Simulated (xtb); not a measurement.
CHCl$_{3}$, triplet, at the geometry of the source list (a higher spin typed on purpose: for a closed-shell molecule this is an excited state); GFN1-xTB with ALPB(hexane) run with xtb.

The xtb input:
```
$ xtb mol.xyz --gfn 1 --uhf 2 --alpb hexane --json

# file mol.xyz
5

Cl    -0.80000000     1.48110000    -0.43510000
C      0.00290000     0.00110000     0.11580000
Cl    -0.90250000    -1.42970000    -0.40560000
Cl     1.66890000    -0.06370000    -0.48340000
H      0.03060000     0.01120000     1.20840000
```

Q: What does xtb print? Leave out banner, timings and long lists.

A: 
```
   ID    Z sym.   atoms
    1   17 Cl     1, 3, 4
    2    6 C      2
    3    1 H      5

           -------------------------------------------------
          |                Calculation Setup                |
           -------------------------------------------------

           -------------------------------------------------
          |                 G F N 1 - x T B                 |
           -------------------------------------------------

      * Solvation model:               ALPB
        Solvent                        hexane
        Parameter file                 internal GFN1-xTB/ALPB
        Dielectric constant                1.8800E+00
        Reference state                gsolv [1 M gas/solution]
        Free energy shift                  4.1595E-03 Eh       2.6101E+00 kcal/mol
        Temperature                        2.9815E+02 K
        Density                            6.6000E-01 kg/L
        Solvent mass                       8.6180E+01 g/mol
        Interaction kernel             P16
        Born radius scaling (c1)           1.4775E+00
        Born radii integrator          GBOBC
        Born offset                        0.0000E+00 a0       0.0000E+00 AA
        H-bond correction              false
        Ion screening                  false
        Surface tension                    1.0000E-05 Eh       1.5569E+01 dyn/cm
        Grid points                               230 per atom

          ...................................................
          :                      SETUP                      :
          :.................................................:
          :  # basis functions                  36          :
          :  # atomic orbitals                  33          :
          :  # shells                           13          :
          :  # electrons                        26          :
          :  # halogen bonds                     0          :
          :  max. iterations                   250          :
          :  Hamiltonian                  GFN1-xTB          :
          :  restarted?                      false          :
          :  GBSA solvation                   true          :
          :  PC potential                    false          :
          :  electronic temp.          300.0000000     K    :
          :  accuracy                    1.0000000          :
          :  -> integral cutoff          0.2500000E+02      :
          :  -> integral neglect         0.1000000E-07      :
          :  -> SCF convergence          0.1000000E-05 Eh   :
          :  -> wf. convergence          0.2000000E-04 e    :
          :  Broyden damping             0.4000000          :
          :  net charge                          0          :
          :  unpaired electrons                  2          :
          ...................................................

 iter      E             dE          RMSdq      gap      omega  full diag
   1    -15.1985331 -0.151985E+02  0.388E+00    1.20       0.0  T
   2    -15.2125173 -0.139843E-01  0.278E+00    1.21       1.0  T
   3    -15.2131455 -0.628144E-03  0.117E+00    1.20       1.0  T
   4    -15.2135865 -0.441003E-03  0.944E-02    1.20       1.0  T
   5    -15.2136044 -0.179667E-04  0.339E-02    1.20       1.3  T
   6    -15.2136075 -0.305553E-05  0.943E-03    1.20       4.7  T
   7    -15.2136078 -0.309000E-06  0.662E-04    1.20      67.6  T
   8    -15.2136078  0.277296E-09  0.296E-04    1.20     151.0  T
   9    -15.2136078 -0.263425E-09  0.987E-05    1.20     453.2  T
  10    -15.2136078 -0.316653E-10  0.523E-06    1.20    8555.3  T

   *** convergence criteria satisfied after 10 iterations ***

 transition dipole moment (au) for excitation:          13          14
     X       Y       Z
  -0.0028  -0.0009  -0.1096  total (au/Debye):    0.110   0.279
 dE (eV)             :    6.000
 oscillator strength :  0.24986E-02

         :::::::::::::::::::::::::::::::::::::::::::::::::::::
         ::                     SUMMARY                     ::
         :::::::::::::::::::::::::::::::::::::::::::::::::::::
         :: total energy             -15.181268858865 Eh    ::
         :: total w/o Gsasa/hb       -15.176612624185 Eh    ::
         :: gradient norm              0.090877747799 Eh/a0 ::
         :: HOMO-LUMO gap              1.200161223697 eV    ::
         ::.................................................::
         :: SCC energy               -15.213607804719 Eh    ::
         :: -> electrostatic           0.006490003912 Eh    ::
         :: -> Gsolv                  -0.005055064751 Eh    ::
         ::    -> Gelec               -0.000398830070 Eh    ::
         ::    -> Gsasa               -0.008815723385 Eh    ::
         ::    -> Ghb                  0.000000000000 Eh    ::
         ::    -> Gshift               0.004159488704 Eh    ::
         :: repulsion energy           0.034378450457 Eh    ::
         :: dispersion energy         -0.002039504604 Eh    ::
         :: halogen bond corr.         0.000000000000 Eh    ::
         :: add. restraining           0.000000000000 Eh    ::
         :: total charge              -0.000000000082 e     ::
         :::::::::::::::::::::::::::::::::::::::::::::::::::::

           -------------------------------------------------
          |                Property Printout                |
           -------------------------------------------------

    * Orbital Energies and Occupations

         #    Occupation            Energy/Eh            Energy/eV
      -------------------------------------------------------------
         1        2.0000           -0.9130536             -24.8455
         2        2.0000           -0.9116739             -24.8079
         3        2.0000           -0.9116649             -24.8077
         4        2.0000           -0.6501007             -17.6901
         5        2.0000           -0.5722477             -15.5717
         6        2.0000           -0.5533469             -15.0573
         7        2.0000           -0.5533453             -15.0573
         8        2.0000           -0.4765954             -12.9688
         9        2.0000           -0.4765927             -12.9687
        10        1.9973           -0.4586132             -12.4795
        11        1.9973           -0.4586100             -12.4794
        12        1.7978           -0.4542962             -12.3620
        13        1.2076           -0.4517192             -12.2919
        14        1.0000           -0.2312306              -6.2921 (HOMO)
        15                         -0.1871255              -5.0919 (LUMO)
        16                         -0.1871092              -5.0915
        17                         -0.1001367              -2.7249
        18                         -0.0454428              -1.2366
        19                         -0.0428153              -1.1651
        20                         -0.0428122              -1.1650
        21                         -0.0402176              -1.0944
        22                         -0.0402158              -1.0943
        23                         -0.0380451              -1.0353
        24                         -0.0370398              -1.0079
        25                         -0.0370360              -1.0078
       ...                                ...                  ...
        33                          0.3320133               9.0345
      -------------------------------------------------------------
                  HL-Gap            0.0441051 Eh            1.2002 eV
             Fermi-level           -0.3312416 Eh           -9.0135 eV

  Mulliken/CM5 charges         n(s)   n(p)   n(d)
     1Cl   -0.07703 -0.08069   1.952  5.038  0.087
     2C     0.16573  0.11774   1.295  2.539  0.000
     3Cl   -0.07705 -0.08071   1.952  5.038  0.087
     4Cl   -0.07705 -0.08071   1.952  5.038  0.087
     5H     0.06539  0.12437   0.935  0.000  0.000

Wiberg/Mayer (AO) data.
largest (>0.10) Wiberg bond orders for each atom

 ---------------------------------------------------------------------------
     #   Z sym  total        # sym  WBO       # sym  WBO       # sym  WBO
 ---------------------------------------------------------------------------
     1  17 Cl   1.334 --     2 C    0.917     4 Cl   0.185     3 Cl   0.185
     2   6 C    3.640 --     1 Cl   0.917     3 Cl   0.917     4 Cl   0.917
                             5 H    0.888
     3  17 Cl   1.334 --     2 C    0.917     4 Cl   0.185     1 Cl   0.185
     4  17 Cl   1.334 --     2 C    0.917     3 Cl   0.185     1 Cl   0.185
     5   1 H    1.029 --     2 C    0.888
 ---------------------------------------------------------------------------

Topologies differ in total number of bonds
Writing topology from bond orders to xtbtopo.mol

 dipole moment from electron density (au)
     X       Y       Z
   0.0189   0.0071   0.7488  total (Debye):    1.904

           -------------------------------------------------
          | TOTAL ENERGY              -15.181268858865 Eh   |
          | GRADIENT NORM               0.090877747799 Eh/α |
          | HOMO-LUMO GAP               1.200161223697 eV   |
           -------------------------------------------------

normal termination of xtb
```
